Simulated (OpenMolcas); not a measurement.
# One shape, several levels: quartet BH3O−

Aim: a comparison of 3 runs (UB3LYP/STO-3G, UPBE0/STO-3G, ROCCSD(T)/STO-3G) of quartet BH3O−. 

The results are computed with OpenMolcas 26.06.

## 1. The molecule

BH3O− has 5 atoms, charge -1, and is taken as a quartet. SMILES of the parent species: `[BH2-]O`. The coordinates come from a GFN2-xTB relaxation. That shape belongs to the parent species and isn't relaxed for this state.

Bond lengths: B1–O2 1.527 Å, B1–H3 1.267 Å, B1–H4 1.267 Å, O2–H5 0.963 Å. Angles: B1–O2–H5 108.2°, O2–B1–H3 111.7°, O2–B1–H4 111.8°, H3–B1–H4 109.5°.

## 2. A single-point energy at UB3LYP/STO-3G (run 1)

Contents of mol.inp:

```
>>> EXPORT MOLCAS_PRINT=2

&GATEWAY
  BasLib=$CurrDir
  Coord
  5
  bohr
  B     -1.05550653    -0.44257386     0.34075541
  O      0.48210693     1.99303745     0.52953905
  H      0.06364598    -2.28152304     1.38902429
  H     -1.55592490    -1.00180051    -1.93254732
  H      2.06567852     1.73285996    -0.32679034
  Basis=STO-3G
  Group=NoSym

&SEWARD
  GridInput
  Grid=UltraFine
  End of Grid

&SCF
  UHF
  Charge=-1
  Spin=4
  KSDFT=B3LYP
  Thresholds=1e-10 1e-07 1e-07 1e-05
  PrOrbitals=1 1
```

The basis set STO-3G is read from a file made from the Basis Set Exchange's data (not shown).

Run with:

```console
$ export MOLCAS_MEM=1860
$ pymolcas mol.inp > mol.log
```

The program printed:

```text
--- Start Module: gateway ---
[...]
--- Stop Module: gateway /rc=_RC_ALL_IS_WELL_ ---
--- Start Module: seward ---
[...]
      Basis functions           13
--- Stop Module: seward /rc=_RC_ALL_IS_WELL_ ---
--- Start Module: scf ---
[...]
       Convergence after  17 Iterations
[...]
::    Total KS-DFT energy                             -99.9382536907
[...]
      Total spin, S                                     1.5002127635
[...]
      Total electronic charge=   17.000000
      Total            charge=   -1.000000
[...]
      Dipole Moment (debye):
      Origin of the operator (angstrom)=   -0.0587    0.4484    0.1999
                   X=  5.6447E-01               Y=  2.7235E+00               Z=  7.6685E-01           Total=  2.8852E+00
      Center of Charge (angstrom)
[...]
--- Stop Module: scf /rc=_RC_ALL_IS_WELL_ ---
[...]
```

Run time: 7.8 s. Hardware: 1 thread of Arm Neoverse V1, shared host; peak memory 0.37 GiB.

## 3. A single-point energy at UPBE0/STO-3G (run 2)

Contents of mol.inp:

```
* BH3O Kohn-Sham DFT

&GATEWAY
 BasLib = $CurrDir
 Coord
 5
 bohr
 B     -1.05550653    -0.44257386     0.34075541
 O      0.48210693     1.99303745     0.52953905
 H      0.06364598    -2.28152304     1.38902429
 H     -1.55592490    -1.00180051    -1.93254732
 H      2.06567852     1.73285996    -0.32679034
 Basis = STO-3G
 Group = NoSym

&SEWARD
 GridInput
 Grid=UltraFine
 End of Grid

&SCF
 UHF
 Charge = -1
 Spin = 4
 KSDFT = PBE0
 Thresholds = 1e-10 1e-07 1e-07 1e-05
 PrOrbitals = 1 1
```

The basis set STO-3G is read from a file made from the Basis Set Exchange's data (not shown).

Run with:

```console
$ export MOLCAS_MEM=1860
$ pymolcas mol.inp > mol.log
```

The program printed:

```text
--- Start Module: gateway ---
[...]
--- Stop Module: gateway /rc=_RC_ALL_IS_WELL_ ---
--- Start Module: seward ---
[...]
      Basis functions           13
--- Stop Module: seward /rc=_RC_ALL_IS_WELL_ ---
--- Start Module: scf ---
[...]
       Convergence after  18 Iterations
[...]
::    Total KS-DFT energy                             -99.8227762613
[...]
      Total spin, S                                     1.5003394866
[...]
      Total electronic charge=   17.000000
      Total            charge=   -1.000000
[...]
      Dipole Moment (debye):
      Origin of the operator (angstrom)=   -0.0587    0.4484    0.1999
                   X=  5.9260E-01               Y=  2.7519E+00               Z=  7.6417E-01           Total=  2.9169E+00
      Center of Charge (angstrom)
[...]
--- Stop Module: scf /rc=_RC_ALL_IS_WELL_ ---
[...]
```

Run time: 7.2 s. Hardware: 1 thread of Arm Neoverse V1, shared host; peak memory 0.37 GiB.

## 4. A single-point energy at ROCCSD(T)/STO-3G (run 3)

Contents of mol.inp:

```
&GATEWAY
 BasLib=$CurrDir
 Coord
 5
 bohr
 B     -1.05550653    -0.44257386     0.34075541
 O      0.48210693     1.99303745     0.52953905
 H      0.06364598    -2.28152304     1.38902429
 H     -1.55592490    -1.00180051    -1.93254732
 H      2.06567852     1.73285996    -0.32679034
 Basis=STO-3G
 Group=NoSym

&SEWARD

&SCF
 UHF
 Charge=-1
 Spin=4
 Thresholds=1e-10 1e-07 1e-07 1e-05
 PrOrbitals=1 1

&RASSCF
 FileOrb=$Project.UnaOrb
 Spin=4
 Nactel=3 0 0
 Inactive=7
 Ras2=3
 OutOrbitals=Canonical
 OrbListing=Nothing

&MOTRA
 JobIph
 Frozen=2

&CCSDT
 CCT
 Triples=3
 Iterations=80
 Accuracy=1e-08
 Extrapolation=5 4
```

The basis set STO-3G is read from a file made from the Basis Set Exchange's data (not shown).

Run with:

```console
$ export MOLCAS_MEM=1860
$ pymolcas mol.inp > mol.log
```

The program printed:

```text
--- Start Module: gateway ---
[...]
--- Stop Module: gateway /rc=_RC_ALL_IS_WELL_ ---
[...]
      Basis functions           13
[...]
       Convergence after  22 Iterations
[...]
::    Total SCF energy                                -99.3781281597
[...]
      Total spin, S                                     1.5008618551
[...]
      Number of active orbitals                  3
[...]
      Spin quantum number                      1.5
[...]
      Active orbitals                            3
[...]
      Number of CSFs                             1
[...]
      Number of root(s) required                 1
[...]
      Convergence after  9 iterations
[...]
      printout of CI-coefficients larger than  0.05 for root  1
      energy=     -99.377047
      conf/sym  111     Coeff  Weight
             1  uuu   1.00000 1.00000
      Natural orbitals and occupation numbers for root  1
      sym 1:   1.000000   1.000000   1.000000
      ************************************************************************************************************************
      *                                                    Final results                                                     *
[...]
::    RASSCF root number  1 Total energy:    -99.37704727
[...]
      Total electronic charge=   17.000000
      Total            charge=   -1.000000
[...]
      Dipole Moment (debye):
      Origin of the operator (angstrom)=   -0.0587    0.4484    0.1999
                   X= -5.7219E-02               Y=  2.5740E+00               Z=  1.0092E+00           Total=  2.7654E+00
      Center of Charge (angstrom)
[...]
--- Start Module: motra ---
[...]
      *** WARNING: Default frozen orbitals is overwritten by user input.
      *** Default values:   2
[...]
--- Stop Module: motra /rc=_RC_ALL_IS_WELL_ ---
--- Start Module: ccsdt ---
[...]
      Convergence after                    15  Iterations
      Total energy (diff) :     -99.44720462      -0.00000000
[...]
 METHOD                       : CCSD+T(CCSD)+<T3(1)WT1>+<T3(1)UT2> = CCSD(T)
[...]
       CCSD     =       -99.4472046179884
[...]
--- Stop Module: ccsdt /rc=_RC_ALL_IS_WELL_ ---
[...]
```

It took 2.7 s on 1 thread of Arm Neoverse V1, shared host; peak memory 0.37 GiB.

## 5. Overview of the runs

```tsv
run	level	integration grid	frozen core orbitals	energy (Eh)	HOMO energy (eV)	⟨S²⟩	wall time
1	UB3LYP/STO-3G	UltraFine	–	-99.938254	15.10	3.751	7.8 s
2	UPBE0/STO-3G	UltraFine	–	-99.822776	14.88	3.751	7.2 s
3	ROCCSD(T)/STO-3G	–	2	-99.448081	–	–	2.7 s
```

## 6. What came out

| quantity | value |
| --- | --- |
| run 3: total energy | -99.44808 Eh |
| run 3: (T) correction | -0.88 mEh |

Totals of different functionals can't be ranked against each other. In runs 1, 2 the HOMO lies above zero, so the outermost electron may be held by the basis alone. In runs 1, 2, 3 the basis is minimal, so the values are rough. All runs together took 18 s, the longest 7.8 s.
